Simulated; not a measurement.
C4H5F can be A, `C=C1CC1F`, or B, `C=C=CCF`.

Computed with an electronic-structure code on PBE0-D4/def2-TZVP structures; ΔE is electronic, products minus reactants. CCSD(T)/CBS adds triple-zeta CCSD(T) − MP2 to the extrapolated MP2 energy (def2 sets, frozen cores). DFT in def2-TZVPP. B3LYP here is the variant with VWN-RPA as its local correlation; programs differ in this. One conformer a species, not always the lowest.

A:

Z-matrix (Å, degrees):
```
C
C 1 1.468
C 1 1.511 2 58.3
H 1 1.086 2 116.7 3 -106.0
H 1 1.086 2 120.8 3 106.1
C 2 1.314 1 149.0 3 174.9
F 3 1.365 1 118.3 2 -109.1
H 3 1.086 1 119.0 2 110.4
H 6 1.085 2 121.0 1 -173.9
H 6 1.085 2 121.4 1 5.5
```

B:

```xyz
10

C     1.201   -0.980   -1.414
C     0.506   -0.121   -0.732
C    -0.202    0.728   -0.045
C    -0.940    0.352    1.196
F    -0.489    1.108    2.268
H     2.257   -1.132   -1.214
H     0.748   -1.568   -2.206
H    -0.279    1.760   -0.377
H    -2.010    0.556    1.090
H    -0.793   -0.703    1.434
```

Q: Which isomer does CCSD(T)/CBS put lower? Give the gap. (Estimate.)

A: Computed: B, by 35.2 kJ/mol.

Q: Give E(B) − E(A) in kJ/mol with B2PLYP, B3LYP-D4, ωB97M-V, r2SCAN-D4, BLYP-D4, CCSD(T)/def2-SVP, PBE0-D4. (Best estimate.)

A: the program gave: B2PLYP -39.4, B3LYP-D4 -41.6, ωB97M-V -29.8, r2SCAN-D4 -29.4, BLYP-D4 -48.5, CCSD(T)/def2-SVP -24.6, PBE0-D4 -20.5. None reverses the order clearly.

Q: Does the order hold for the free energy at 298.15 K (harmonic terms from PBE0-D4)? (Estimate.)

A: the program gave: Yes: G(B) − G(A) = -39.1 kJ/mol, for one conformer each.

Largest T1 diagnostic: 0.012.

In def2-TZVPP, CCSD(T) changes the Hartree–Fock value by +11.3 kJ/mol (the triples alone add −0.4 kJ/mol) and MP2 changes it by +19.0 kJ/mol. At CCSD(T), def2-SVP lies +10.6 kJ/mol from the extrapolated value and def2-TZVPP +0.2 kJ/mol.

Wall-clock times of runs on species here (10 atoms): BLYP-D4/def2-TZVPP single point (2 runs), 1.5 to 3.5 s each; B3LYP-D4/def2-TZVPP single point (2 runs), 3.2 to 7 s each; CCSD(T)/def2-SVP single point (2 runs), 3.7 to 8 s each; B97M-V/def2-TZVPP single point (2 runs), 7 to 11 s each; PBE0-D4/def2-TZVP relaxation (2 runs), 32 to 51 s each; PBE0-D4/def2-TZVP vibrational analysis (2 runs), 1.7 to 4.7 min each. They ran on 2 to 4 threads of Intel Xeon Platinum 8259CL (where recorded). Some hosts were shared, and the program was a development build.
